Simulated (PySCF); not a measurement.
Molecule: cyanoketene (SMILES N#CC=C=O).

Numbering as in the mapped SMILES `[N:1]#[C:2][CH:3]=[C:4]=[O:5]`. Hydrogens are named by the atom that carries them.

Geometry PBE0-D3(BJ)/def2-SVP throughout; GIAO in PySCF 2.14.0 with density-fitted response routines, gas phase, one conformer, non-relativistic; equivalent atoms averaged; functional PBE0.

**Question.** How do the shifts δ (against NH3, TMS, H2O at the same level) depend on the basis set? (ppm; last column core-seconds on shared hosts with different chips, so compare them loosely)

**Answer.** 
| basis set | functions | N1 | C4 | C2 | C3 | O5 | H(C3) | core-s |
| --- | --- | --- | --- | --- | --- | --- | --- | --- |
| STO-3G | 26 | 249.0 | 150.3 | 86.5 | 33.7 | 316.1 | 3.28 | 1.3 |
| 6-31G | 47 | 297.3 | 188.6 | 103.9 | 11.8 | 376.7 | 3.47 | 2.7 |
| pcSseg-0 | 47 | 346.1 | 212.3 | 122.6 | 14.3 | 437.5 | 3.12 | 2.6 |
| 6-31G* | 72 | 291.3 | 180.3 | 96.3 | 7.4 | 347.6 | 3.05 | 3.5 |
| def2-SVP | 75 | 311.1 | 184.9 | 100.5 | 4.6 | 369.3 | 3.00 | 3.5 |
| cc-pVDZ | 75 | 310.0 | 186.3 | 101.1 | 8.9 | 370.4 | 3.10 | 3.8 |
| pcSseg-1 | 90 | 340.4 | 198.9 | 109.9 | 7.2 | 402.2 | 3.56 | 4.2 |
| aug-cc-pVDZ | 124 | 305.3 | 188.9 | 103.9 | 7.8 | 361.3 | 3.56 | 6.1 |
| 6-311+G(2d,p) | 141 | 323.7 | 196.3 | 109.0 | 6.2 | 377.8 | 3.42 | 6.9 |
| def2-TZVP | 161 | 330.4 | 196.2 | 109.5 | 6.1 | 385.6 | 3.43 | 8.7 |
| cc-pVTZ | 164 | 329.5 | 194.8 | 108.4 | 6.7 | 385.4 | 3.47 | 9.1 |
| IGLO-III | 185 | 332.3 | 200.7 | 111.6 | 7.1 | 387.8 | 3.53 | 10 |
| pcSseg-2 | 194 | 336.0 | 201.9 | 112.8 | 7.2 | 389.8 | 3.57 | 9.3 |

**Question.** Which nucleus moves most, in ppm?

**Answer.** O5 (carbonyl oxygen): from 316.1 ppm with STO-3G to 437.5 ppm with pcSseg-0. The smallest spread is 0.57 ppm, at H(C3). Proton shifts span only some 12 ppm, so a few tenths of a ppm matter as much there as several ppm in carbon.

**Question.** Taking the largest basis, pcSseg-2 (194 functions), as the yardstick, rank the others by their worst heavy-atom deviation.

**Answer.** IGLO-III 3.7 ppm (185 functions), def2-TZVP 5.7 ppm (161 functions), cc-pVTZ 7.1 ppm (164 functions), 6-311+G(2d,p) 12.3 ppm (141 functions), pcSseg-1 12.4 ppm (90 functions), def2-SVP 24.9 ppm (75 functions), cc-pVDZ 26.0 ppm (75 functions), aug-cc-pVDZ 30.7 ppm (124 functions), 6-31G 38.7 ppm (47 functions), 6-31G* 44.7 ppm (72 functions), pcSseg-0 47.7 ppm (47 functions), STO-3G 87.0 ppm (26 functions).

A small basis that lands close on one nucleus may do so by chance; judge by the trend and by all nuclei.

Hardware for the timed runs behind this: one thread of Arm Neoverse V1 (where recorded). Some machines were shared with other jobs.
